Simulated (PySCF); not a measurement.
## What PySCF settings do for B2

Base input, run as `python input.py` with PySCF 2.14:

```python
from pyscf import gto, dft
from pyscf.geomopt.geometric_solver import optimize

mol = gto.M(
    atom='B 0 0 0; B 0 0 1.63',
    basis='lanl2dz',
    charge=0,
    spin=2,
    verbose=3,
)
mf = dft.UKS(mol, xc='m06l')
mf.kernel()
g = mf.nuc_grad_method()
g.grid_response = True
mol_eq = optimize(g.as_scanner(), maxsteps=30)
print('optimised geometry (angstrom)')
print(mol_eq.tostring('raw'))
print('orbital energies (hartree):', [e[max(0, n-3):n+3].round(4) for e, n in zip(mf.mo_energy, mol.nelec)])
```

Base result: E(SCF) = -49.396696 Eh, ⟨S²⟩ = 2.005, all at the start geometry; optimised bond 1.644 Å with E = -49.396775 Eh after 3 steps. At this level a UKS run with spin=4 ends 0.31 eV lower; the true order of the states can differ. The last line lists the levels of the start geometry. No search for the lowest solution was made.

Wall time 3.2 s on one thread of a shared host.

Each row names what differs from the base; energies in brackets are changes from the base.

| change | result |
| --- | --- |
| functional: m06l → b3lyp | E(SCF) = -49.404761 Eh, ⟨S²⟩ = 2.003, all at the start geometry; optimised bond 1.655 Å with E = -49.404982 Eh after 3 steps |
| basis set: lanl2dz → cc-pvdz | E(SCF) = -49.406822 Eh (-0.2755 eV), ⟨S²⟩ = 2.008, all at the start geometry; optimised bond 1.629 Å with E = -49.406822 Eh after 2 steps |
| basis set: lanl2dz → x2c-svpall; spin-free X2C: off → on | not converged: SCF |
| step after the SCF: optimize → polarizability | E(SCF) = -49.396696 Eh (+0.0000 eV), ⟨S²⟩ = 2.005, μz(SCF) = 0.00 D, α(xx, yy, zz) = 30.8, 30.8, 61.7 bohr³ |
| spin (2S): 2 → 3 [unsound on purpose] | stops with RuntimeError (Electron number 10 and spin 3 are not consistent) |
| smearing width (hartree): none → 0.2; step after the SCF: optimize → none [unsound on purpose] [smearing does not keep the typed spin] | E(SCF) = -48.568171 Eh (+22.5453 eV), μz(SCF) = 0.00 D |
| geometry: bond 1.63 → bond 1.581 | E(SCF) = -49.395145 Eh (+0.0422 eV), ⟨S²⟩ = 2.006, all at the start geometry; optimised bond 1.644 Å with E = -49.396775 Eh after 4 steps |
| electric field along z (a.u.): none → 0.01; step after the SCF: optimize → analyze | E(SCF) = -49.399787 Eh (-0.0841 eV), ⟨S²⟩ = 2.007, μz(SCF) = 1.57 D |
| geometry: bond 1.63 → bond 3.26 | not converged: SCF |
| basis set: lanl2dz → 6-311g** | E(SCF) = -49.409846 Eh (-0.3578 eV), ⟨S²⟩ = 2.009, all at the start geometry; optimised bond 1.614 Å with E = -49.409945 Eh after 3 steps |
| PCM solvent, dielectric constant: none → 20.5; step after the SCF: optimize → analyze | E(SCF) = -49.396724 Eh (-0.0008 eV), ⟨S²⟩ = 2.005, μz(SCF) = 0.00 D |
| density fitting: none → weigend | E(SCF) = -49.396719 Eh (-0.0006 eV), ⟨S²⟩ = 2.005, all at the start geometry; optimised bond 1.644 Å with E = -49.396798 Eh after 3 steps |
| basis set: lanl2dz → crenbl; core potential: off → on | E(SCF) = -5.276209 Eh, ⟨S²⟩ = 2.008, all at the start geometry; optimised bond 1.630 Å with E = -5.276209 Eh after 2 steps |
| geometry: bond 1.63 → bond 1.304 | E(SCF) = -49.320300 Eh (+2.0788 eV), ⟨S²⟩ = 2.008, all at the start geometry; optimised bond 1.644 Å with E = -49.396775 Eh after 7 steps |
| functional: m06l → camb3lyp | E(SCF) = -49.345331 Eh, ⟨S²⟩ = 2.004, all at the start geometry; optimised bond 1.651 Å with E = -49.345482 Eh after 3 steps |
| damping: none → 0.5 | E(SCF) = -49.396696 Eh (+0.0000 eV), ⟨S²⟩ = 2.005, all at the start geometry; optimised bond 1.644 Å with E = -49.396775 Eh after 3 steps |
| smearing width (hartree): none → 0.05; step after the SCF: optimize → none [smearing does not keep the typed spin] | E(SCF) = -49.291985 Eh (+2.8493 eV), μz(SCF) = 0.00 D |
| step after the SCF: optimize → mp2; SCF type: UKS → UHF; functional: m06l → none (Hartree–Fock); frozen orbitals: default → 0 | E(SCF) = -49.068293 Eh, E(MP2) − E(SCF) = -0.11097 Eh, ⟨S²⟩ = 2.010, μz(SCF) = 0.00 D |
| charge: 0 → -1; spin (2S): 2 → 1 [another spin of the ion may lie lower] [no diffuse functions for the anion] | E(SCF) = -49.440105 Eh (-1.1812 eV), ⟨S²⟩ = 0.753, all at the start geometry; optimised bond 1.597 Å with E = -49.440531 Eh after 3 steps |
| spin (2S): 2 → 4 [a high spin state] | E(SCF) = -49.407910 Eh (-0.3051 eV), ⟨S²⟩ = 6.005, all at the start geometry; optimised bond 1.554 Å with E = -49.410821 Eh after 5 steps |
| SCF type: UKS → ROKS | E(SCF) = -49.395530 Eh (+0.0317 eV), all at the start geometry; optimised bond 1.647 Å with E = -49.395648 Eh after 3 steps |
| spin-free X2C: off → on [basis contracted without relativity] | E(SCF) = -49.409818 Eh, ⟨S²⟩ = 2.005, all at the start geometry; optimised bond 1.644 Å with E = -49.409895 Eh after 3 steps |
| geometry: bond 1.63 → bond 1.826 | E(SCF) = -49.388009 Eh (+0.2364 eV), ⟨S²⟩ = 2.004, all at the start geometry; optimised bond 1.644 Å with E = -49.396775 Eh after 4 steps |

**Question.** Order these changes by how far they move the SCF energy from the base, largest first: (1) electric field along z (a.u.): none → 0.01; step after the SCF: optimize → analyze; (2) geometry: bond 1.63 → bond 1.304; (3) geometry: bond 1.63 → bond 1.581; (4) geometry: bond 1.63 → bond 1.826.

**Answer.** (2) +2.0788 eV, (4) +0.2364 eV, (1) -0.0841 eV, (3) +0.0422 eV.
